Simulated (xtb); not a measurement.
xtb input:

```bash
xtb mol.xyz --gfn 1 --opt tight --chrg 0 --uhf 0
```
mol.xyz:
```
12

C      0.00645702     0.00137118     1.45419528
C      0.00055087     0.00011698     0.12406297
H      0.00482541     0.92504598     2.01974462
H      0.01311859    -0.92123548     2.02144868
C     -0.00871144     1.26990929    -0.67778781
H     -0.00983323     2.15257845    -0.03893565
H      0.86531059     1.32034450    -1.33448046
H     -0.88895351     1.31247184    -1.32668362
C      0.00270273    -1.27118527    -0.67544245
H      0.00950511    -2.15264813    -0.03496206
H     -0.87711609    -1.32285146    -1.32425130
H      0.87714802    -1.31497880    -1.33204813
```

**Question.** Which total energy does the run end on?

**Answer.** -12.75150 Eh (GFN1-xTB).
